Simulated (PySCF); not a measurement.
# singlet [C3H3]−: levels of theory compared

Wanted: a comparison of 6 runs (HF/3-21G, B2PLYP/def2-SVPD, BHLYP/def2-SVPD, M06-L/def2-SVPD, PBE0/def2-SVPD, wB97X/def2-SVPD) of singlet [C3H3]−. The job is set up through a Python script.

The calculation is run with PySCF 2.14.0.

1 further run of the same task is left out (set aside as unsound or not needed).

## Step 1: The system as given

The species is [C3H3]− (6 atoms), meant as a singlet with charge -1. SMILES of the parent species: `[CH]1C=C1`. Geometry: relaxed at GFN2-xTB. That shape belongs to the parent species and isn't relaxed for this state.

Bond lengths: C1–C2 1.466 Å, C1–C3 1.467 Å, C2–C3 1.322 Å, C1–H4 1.078 Å, C2–H5 1.063 Å, C3–H6 1.063 Å. Angles: C1–C2–C3 63.2°, C2–C1–C3 53.6°, C1–C3–C2 63.2°, C1–C2–H5 148.2°, C3–C2–H5 148.5°, C2–C1–H4 128.1°, C3–C1–H4 128.1°, C1–C3–H6 148.2°, C2–C3–H6 148.5°.

## Step 2: A single-point energy at HF/3-21G (run 1)

run.py reads:

```python
from pyscf import gto

mol = gto.Mole()
mol.atom = [
    ('C', (-0.676090, -0.526070, -0.395270)),
    ('C', (0.579870, 0.227280, -0.456390)),
    ('C', (0.160520, -0.133930, 0.743790)),
    ('H', (-1.668900, -0.184210, -0.639310)),
    ('H', (1.299980, 0.737030, -1.049980)),
    ('H', (0.304610, -0.120110, 1.797160)),
]
mol.max_memory = 1860
mol.charge = -1
mol.basis = '3-21g'
mol.spin = 0
mol.verbose = 4
mol.build()

mf = mol.RHF()
mf.conv_tol = 1e-10
mf.kernel()
if not mf.converged:
    mf = mf.newton().run(mf.mo_coeff, mf.mo_occ)

e_tot = mf.e_tot
print('E = %.10f Eh' % e_tot)
```

Started as:

```
$ OMP_NUM_THREADS=1 python run.py
```

Log:

```text
PySCF version 2.14.0

[... 62 lines left out ...]
converged SCF energy = -114.390979072031
E = -114.3909790720 Eh
```

It took 0.68 s on 1 thread of Arm Neoverse V2, shared host; peak memory 0.12 GiB.

## Step 3: The energy at B2PLYP/def2-SVPD (run 2)

mol.xyz reads:

```xyz
6

C     -0.676090    -0.526070    -0.395270
C      0.579870     0.227280    -0.456390
C      0.160520    -0.133930     0.743790
H     -1.668900    -0.184210    -0.639310
H      1.299980     0.737030    -1.049980
H      0.304610    -0.120110     1.797160
```

run.py reads:

```python
from pyscf import gto, dft, mp

molecule = gto.Mole()
molecule.atom = 'mol.xyz'
molecule.basis = 'def2-svpd'
molecule.max_memory = 1860
molecule.charge = -1
molecule.verbose = 4
molecule.build()

mf = dft.RKS(molecule, xc='0.53*HF + 0.47*B88, 0.73*LYP')
mf.conv_tol = 1e-10
mf.grids.level = 5
mf.kernel()
if not mf.converged:
    mf = mf.newton().run(mf.mo_coeff, mf.mo_occ)

pt = mp.MP2(mf, frozen=3).run()
energy = mf.e_tot + 0.27 * pt.e_corr
print('PT2 part  %.8f' % (0.27 * pt.e_corr))
print('E(%s) = %.9f' % ('B2PLYP', energy))
```

Started as:

```
$ OMP_NUM_THREADS=1 python run.py
```

Log:

```text
PySCF version 2.14.0

[... 84 lines left out ...]
converged SCF energy = -115.546609621632
[... 1 line left out ...]
******** <class 'pyscf.mp.mp2.RMP2'> ********
nocc = 8, nmo = 81
frozen orbitals 3
E(RMP2) = -116.082591645134  E_corr = -0.535982023501848
E(SCS-RMP2) = -116.072408580491  E_corr = -0.525798958858931
E_corr(same-spin) = -0.135437849242254
E_corr(oppo-spin) = -0.400544174259594
PT2 part  -0.14471515
E(B2PLYP) = -115.691324768
```

Wall time 14 s (1 thread of Arm Neoverse V2, shared host); peak memory 0.4 GiB.

Runs 3 to 5 aren't shown in full; the table further down has their settings and results.

## Step 4: A single-point energy at wB97X/def2-SVPD (run 6)

geometry.xyz reads:

```xyz
6
C3H3
C     -0.676090    -0.526070    -0.395270
C      0.579870     0.227280    -0.456390
C      0.160520    -0.133930     0.743790
H     -1.668900    -0.184210    -0.639310
H      1.299980     0.737030    -1.049980
H      0.304610    -0.120110     1.797160
```

calc.py reads:

```python
from pyscf import gto, dft

mol = gto.M(
    atom='geometry.xyz',
    basis='def2-svpd',
    charge=-1,
    max_memory=1860,
    spin=0,
    verbose=3,
)

ks = dft.RKS(mol, xc='wb97x')
ks.grids.level = 5
ks.conv_tol = 1e-10
ks.kernel()
if not ks.converged:
    ks = ks.newton().run(ks.mo_coeff, ks.mo_occ)

e_final = ks.e_tot
print(f'total energy: {e_final:.8f} hartree')
```

Started as:

```
$ OMP_NUM_THREADS=1 python calc.py
```

Log:

```text
converged SCF energy = -115.789236131784
total energy: -115.78923613 hartree
```

Run time: 19 s. Hardware: 1 thread of Arm Neoverse V2, shared host; peak memory 0.4 GiB.

## Step 5: Overview of the runs

```csv
run,level,frozen core orbitals,integration grid,energy (Eh),HOMO energy (eV),LUMO energy (eV),HOMO–LUMO gap (eV),wall time
1,HF/3-21G,–,–,-114.390979,2.36,11.33,8.97,0.68 s
2,B2PLYP/def2-SVPD,3,5,-115.691325,2.61,5.94,3.33,14 s
3,BHLYP/def2-SVPD,–,5,-115.738759,2.54,5.78,3.24,13 s
4,M06-L/def2-SVPD,–,5,-115.810321,4.29,4.94,0.65,28 s
5,PBE0/def2-SVPD,–,5,-115.678819,3.42,5.39,1.97,14 s
6,wB97X/def2-SVPD,–,5,-115.789236,1.18,7.05,5.87,19 s
```

## Step 6: Outcome

| quantity | value |
| --- | --- |
| run 6: total energy | -115.78924 Eh |
| run 6: HOMO energy | 1.18 eV |
| run 6: LUMO energy | 7.05 eV |
| run 6: HOMO–LUMO gap (to an unbound level, set by the basis) | 5.87 eV |

In words: The HOMO–LUMO gap runs from 0.65 eV (M06-L/def2-SVPD) to 8.97 eV (HF/3-21G). The two ends differ in method and basis. The empty levels of an anion lie above zero and hang on the basis. Totals of different functionals can't be ranked against each other. In runs 1, 2, 3, 4, 5, 6 the HOMO lies above zero, so the outermost electron may be held by the basis alone. All runs together took 89 s, the longest 28 s.
